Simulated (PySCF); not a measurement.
# One shape, several levels: doublet H3NO+

Wanted: a comparison of 6 runs (U-wB97X/def2-TZVPP, UBHLYP/def2-TZVPP, UBLYP/def2-TZVPP, UCAM-B3LYP/def2-TZVPP, UPBE0/def2-TZVPP, UCCSD(T)/def2-TZVPP) of doublet H3NO+. Input form: a Python script.

The calculation is run with PySCF 2.14.0.

1 further run of the same task is left out (set aside as unsound or not needed). Runs told in other sessions of the task aren't counted.

**1. The structure to begin with**

H3NO+: 5 atoms, total charge +1, spin state doublet. SMILES of the parent species: `NO`. Geometry: relaxed at GFN2-xTB. This is one conformer, not always the lowest. That shape belongs to the parent species and isn't relaxed for this state.

Bond lengths: N1–O2 1.432 Å, N1–H3 1.020 Å, N1–H4 1.020 Å, O2–H5 0.966 Å. Angles: N1–O2–H5 105.0°, O2–N1–H3 105.6°, O2–N1–H4 105.6°, H3–N1–H4 107.4°.

**2. The energy at U-wB97X/def2-TZVPP (run 1)**

File run.py:

```python
from pyscf import gto, dft

mol = gto.M(
    atom='''
N       -0.178910      -0.366440      -0.312920
O        0.371730       0.674250       0.501760
H       -0.161770      -1.206140       0.265260
H       -1.156690      -0.114310      -0.454620
H        1.125640       1.012630       0.000530
''',
    max_memory=1860,
    spin=1,
    charge=1,
    basis='def2-tzvpp',
    verbose=3,
)

calc0 = dft.UKS(mol)
calc0.xc = 'wb97x'
calc0.grids.level = 5
calc0.conv_tol = 1e-10
calc0.kernel()
if not calc0.converged:
    calc0 = calc0.newton().run(calc0.mo_coeff, calc0.mo_occ)

etot = calc0.e_tot
print('E(%s) = %.9f' % ('WB97X', etot))
```

Run with:

```bash
$ OMP_NUM_THREADS=1 python run.py
```

The program printed:

```text
converged SCF energy = -131.35797118237  <S^2> = 0.75466628  2S+1 = 2.0046609
E(WB97X) = -131.357971182
```

It took 42 s on 1 thread of Arm Neoverse V1, shared host; peak memory 0.52 GiB.

**3. A single-point energy at UBHLYP/def2-TZVPP (run 2)**

File calc.py:

```python
from pyscf import gto, dft

mol = gto.M(
    atom='''
N     -0.178910    -0.366440    -0.312920
O      0.371730     0.674250     0.501760
H     -0.161770    -1.206140     0.265260
H     -1.156690    -0.114310    -0.454620
H      1.125640     1.012630     0.000530
''',
    basis='def2-tzvpp',
    spin=1,
    verbose=3,
    charge=1,
    max_memory=1860,
)

calc0 = dft.UKS(mol)
calc0.xc = 'bhandhlyp'
calc0.grids.level = 5
calc0.conv_tol = 1e-10
calc0.kernel()
if not calc0.converged:
    calc0 = calc0.newton().run(calc0.mo_coeff, calc0.mo_occ)

energy = calc0.e_tot
print(f'total energy: {energy:.8f} hartree')
```

Run with:

```bash
$ OMP_NUM_THREADS=1 python calc.py
```

The program printed:

```text
WARN: HOMO -0.3013624570115 >= LUMO -0.301362457011486

converged SCF energy = -131.321335519227  <S^2> = 0.75705948  2S+1 = 2.0070471
total energy: -131.32133552 hartree
```

Wall time 28 s (1 thread of Arm Neoverse V1, shared host); peak memory 0.52 GiB.

Run 3 isn't shown in full; the table further down has it.

**4. The energy at UCAM-B3LYP/def2-TZVPP (run 4)**

File run.py:

```python
from pyscf import gto, dft

mol = gto.Mole()
mol.atom = [
    ('N', (-0.178910, -0.366440, -0.312920)),
    ('O', (0.371730, 0.674250, 0.501760)),
    ('H', (-0.161770, -1.206140, 0.265260)),
    ('H', (-1.156690, -0.114310, -0.454620)),
    ('H', (1.125640, 1.012630, 0.000530)),
]
mol.max_memory = 1860
mol.charge = 1
mol.spin = 1
mol.basis = 'def2-tzvpp'
mol.verbose = 3
mol.build()

mf = dft.UKS(mol, xc='cam-b3lyp')
mf.conv_tol = 1e-10
mf.grids.level = 5
mf.kernel()
if not mf.converged:
    mf = mf.newton().run(mf.mo_coeff, mf.mo_occ)

e_final = mf.e_tot
print('E(%s) = %.9f' % ('CAM-B3LYP', e_final))
```

Run with:

```bash
$ OMP_NUM_THREADS=1 python run.py
```

The program printed:

```text
converged SCF energy = -131.343174097014  <S^2> = 0.75456878  2S+1 = 2.0045636
E(CAM-B3LYP) = -131.343174097
```

Run time: 30 s. Hardware: 1 thread of Arm Neoverse V1, shared host; peak memory 0.52 GiB.

Run 5 isn't shown in full; the table further down has it.

**5. The energy at UCCSD(T)/def2-TZVPP (run 6)**

File job.py:

```python
from pyscf import gto, scf, cc

mol = gto.M(
    atom='''
N       -0.178910      -0.366440      -0.312920
O        0.371730       0.674250       0.501760
H       -0.161770      -1.206140       0.265260
H       -1.156690      -0.114310      -0.454620
H        1.125640       1.012630       0.000530
''',
    basis='def2-tzvpp',
    charge=1,
    spin=1,
    verbose=3,
    max_memory=1860,
)

hf = scf.UHF(mol)
hf.conv_tol = 1e-10
hf.kernel()
if not hf.converged:
    hf = hf.newton().run(hf.mo_coeff, hf.mo_occ)

mycc = cc.CCSD(hf, frozen=2)
mycc.kernel()
e_t = mycc.ccsd_t()
energy = mycc.e_tot + e_t
print('E = %.10f Eh' % energy)
```

Run with:

```bash
$ OMP_NUM_THREADS=1 python job.py
```

The program printed:

```text
converged SCF energy = -130.706403983096  <S^2> = 0.76175632  2S+1 = 2.011722
E(UCCSD) = -131.14352575331  E_corr = -0.4371217702137404
UCCSD(T) correction = -0.0159198176418049
E = -131.1594455710 Eh
```

Wall time 3.2 min (1 thread of Arm Neoverse V1, shared host); peak memory 4.9 GiB.

**6. The series**

| run | level | integration grid | frozen core orbitals | energy (Eh) | HOMO energy (eV) | LUMO energy (eV) | ⟨S²⟩ | wall time |
| --- | --- | --- | --- | --- | --- | --- | --- | --- |
| 1 | U-wB97X/def2-TZVPP | 5 | – | -131.357971 | -19.83 | -10.91 | 0.755 | 42 s |
| 2 | UBHLYP/def2-TZVPP | 5 | – | -131.321336 | -19.16 | -11.79 | 0.757 | 28 s |
| 3 | UBLYP/def2-TZVPP | 5 | – | -131.375376 | -15.37 | -14.73 | 0.752 | 20 s |
| 4 | UCAM-B3LYP/def2-TZVPP | 5 | – | -131.343174 | -18.86 | -12.12 | 0.755 | 30 s |
| 5 | UPBE0/def2-TZVPP | 5 | – | -131.251930 | -17.28 | -13.27 | 0.755 | 28 s |
| 6 | UCCSD(T)/def2-TZVPP | – | 2 | -131.159446 | -22.10 | -7.37 | 0.762 | 3.2 min |

**7. Results**

| quantity | value |
| --- | --- |
| run 6: total energy | -131.15945 Eh |
| run 6: HOMO energy (Hartree–Fock orbitals) (highest over α and β) | -22.10 eV |
| run 6: LUMO energy (Hartree–Fock orbitals) (lowest over α and β) | -7.37 eV |
| run 6: correlation energy (2 core orbitals frozen) | -453.0 mEh |
| run 6: (T) correction | -15.92 mEh |
| run 6: ⟨S²⟩ of the reference determinant | 0.762 |
| run 6: T1 diagnostic | 0.026 |

In words: Totals of different functionals can't be ranked against each other. All runs together took 5.6 min, the longest 3.2 min.
